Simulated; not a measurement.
An input meant for B₃⁻ (charge -1, singlet).

```yaml
crystal:
  periodic: [true, true, true]
  atoms:
    - {symbol: B, position_ang: [0.468267, 0.762383, -0.021952]}
    - {symbol: B, position_ang: [0.425245, -0.787112, -0.021744]}
    - {symbol: B, position_ang: [-0.893502, 0.024729, 0.043696]}
basis:
  gaussian: {orbitals: def2-mTZVPP}
total_charge: -1
hamiltonian: {xc: {name: B3LYP}, dispersion: d4}
scf: {omitted_lower_state_checks: [starts]}
output: {forces: true}
```

```sh
$ dft run in.yaml --threads 4 --pin off --events-out ev --progress --plain --max-ram 3916MiB
```

Shortened log:

```
Error: YAML parse error: error: line 2 column 3: crystal: missing field `lattice` (a structure is typed as `lattice` and `atoms`, a molecule's as `atoms` in Å alone, or read from a run's directory, `checkpoint`)
 --> <input>:2:3
1 | crystal:
2 |   periodic: [true, true, true]
3 |   atoms:
4 |     - {symbol: B, position_ang: [0.468267, 0.762383, -0.021952]}
```

What is wrong with this run?

The species is marked periodic without a cell. The program refused the input.

The run behind this (3 atoms in its input) lasted 0.05 s of wall time on 4 threads of AMD EPYC 7R43. The host was shared with other jobs. The program was a development build.
